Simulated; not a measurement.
This script drives the program's Python interface.

`composite_bclh3p.py`:
```python
"""A composite energy for BClH3P: DFT geometry, MP2 basis limit, coupled-cluster correction."""

import logging
import sys

import dft
import numpy as np

logging.basicConfig(stream=sys.stdout, format="%(name)s: %(message)s")
logger = logging.getLogger("dft_job")
logger.setLevel(logging.INFO)

geometry_ang = [
    ("P", [-1.0134, -0.307, -0.606]),
    ("B", [0.7656, 0.2177, -0.0774]),
    ("Cl", [2.1381, -1.0112, -0.1198]),
    ("H", [-1.2308, -1.1116, 0.5838]),
    ("H", [-1.6342, 0.8889, -0.0629]),
    ("H", [0.9747, 1.3232, 0.2823]),
]
bclh3p = dft.Crystal.molecule()
for symbol, xyz in geometry_ang:
    bclh3p = bclh3p.atom(symbol, xyz)

model = (
    bclh3p.calculation()
    .basis(gaussian="def2-SVP")
    .functional("b3lyp", dispersion="d4")
)
symbols = [site.symbol for site in bclh3p.cartesian_sites]
start = np.array([site.position_ang for site in bclh3p.cartesian_sites], dtype=float)
report = model.relax(force_tolerance=0.01).run(threads=1, backend="cpu").report
end = np.array(report["positions_ang"])
logger.info("final positions (A) and the move of each atom")
for symbol, xyz, old in zip(symbols, end, start):
    logger.info(f"{symbol:2s} {xyz[0]:10.5f} {xyz[1]:10.5f} {xyz[2]:10.5f}   {np.linalg.norm(xyz - old):7.4f}")

minimum = dft.Crystal.molecule()
for symbol, place in zip(symbols, end):
    minimum = minimum.atom(symbol, place.tolist())
at_minimum = minimum.calculation()
# MP2 extrapolated to the basis limit, plus the small-basis difference CCSD(T) - MP2
level = lambda method, basis: at_minimum.basis(gaussian=basis).correlation(method).run(threads=1, backend="cpu").report
small, large, cluster = level("mp2", "cc-pVDZ"), level("mp2", "cc-pVTZ"), level("ccsd_t", "cc-pVDZ")
corr = lambda each: (each["free_energy_ev"] - each["reference_energy_ev"]) / 27.211386246
mp2_limit = (27 * corr(large) - 8 * corr(small)) / 19
pieces = {"HF / cc-pVTZ": large["reference_energy_ev"] / 27.211386246, "MP2 correlation, DZ-TZ limit": mp2_limit, "CCSD(T) - MP2 / cc-pVDZ": corr(cluster) - corr(small)}
for name, value in pieces.items():
    logger.info(f"{name:32s} {value:14.6f} Ha")
logger.info(f"{'sum':32s} {sum(pieces.values()):14.6f} Ha")
print("T1 diagnostic", round(cluster["correlation"]["coupled_cluster"]["t1_diagnostic"], 4))
```

It is started by `python composite_bclh3p.py`. Estimate its wall time and peak memory on 1 thread of Arm Neoverse V1, on a shared host.

It took about 31 s, with a peak of 0.29 GiB, for 4 runs of the engine.

`python composite_bclh3p.py` gives:
```text
dft_job: final positions (A) and the move of each atom
dft_job: P    -1.00196   -0.16989   -0.55275    0.1475
dft_job: B     0.78190    0.25636   -0.06808    0.0430
dft_job: Cl    1.99431   -0.99292    0.17303    0.3267
dft_job: H    -1.24214   -1.30181    0.27371    0.3640
dft_job: H    -1.68278    0.80742    0.22570    0.3038
dft_job: H     1.15067    1.40084   -0.05160    0.3853
dft_job: HF / cc-pVTZ                        -826.741210 Ha
dft_job: MP2 correlation, DZ-TZ limit          -0.488315 Ha
dft_job: CCSD(T) - MP2 / cc-pVDZ               -0.055447 Ha
dft_job: sum                                 -827.284973 Ha
T1 diagnostic 0.0152
```

Caveats:
- Total energies depend on the basis set; only differences at equal settings carry meaning.
- The sum leaves out core correlation, relativity, the Hartree-Fock basis error and zero-point energy; a DZ-TZ extrapolation is rough.
- b3lyp holds the VWN-RPA fit, as in Gaussian; the form of ORCA and Turbomole is b3lyp5.
- Inner cores stay frozen, so this is valence correlation.
- For Al to Cl the sets with a tight d function, cc-pV(X+d)Z, are usual.
- An extrapolation from small basis sets is rough.
